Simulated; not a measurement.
Input for the program: U-B3LYP/cc-pVTZ on NH, 2S+1 = 3, a point of a bond scan (R = 0.938 Å).

Input:
```yaml
crystal:
  periodic: [false, false, false]
  atoms:
    - {symbol: N, position_ang: [-0.00000000, -0.00000000, -0.13023578]}
    - {symbol: H, position_ang: [0.00000000, 0.00000000, 0.80746185]}
basis:
  gaussian:
    orbitals: cc-pVTZ
hamiltonian:
  xc: {name: B3LYP}
magnetization: {spin_polarized: true, initial_magnetization: 2}
```

Output:

```
WARN dft: RAYON_NUM_THREADS=1 ignored (pool sized by the plan → 1); use --threads N
Functional definition: B3LYP
integrals: 0.00 GiB planned
235 factors; their error is unknown
mean field: 0.08 GiB planned
mean field evaluation 1: about -1502.0226 eV, gradient 1.6e1 eV
mean field evaluation 2: about -1502.2050 eV, gradient 1.4e1 eV
mean field evaluation 4: about -1502.9882 eV, gradient 9.0e-2 eV
mean field evaluation 8: about -1502.9875 eV, gradient 2.0e-3 eV
mean field -1502.98749712 eV, -55.2337717576 hartree, gradient 4.2e-5 eV, S^2 2.004570; 0 other end points of the search recorded, 0 dependent functions left out
reference -1502.98760117 eV, -55.2337755813 hartree; 5, 3 occupied and 39, 41 virtual orbitals, 235 factors
Total energy: -1502.98760117 eV, -55.2337755813 hartree
```

The run converged.

Cost: roughly 0.7 core-seconds.
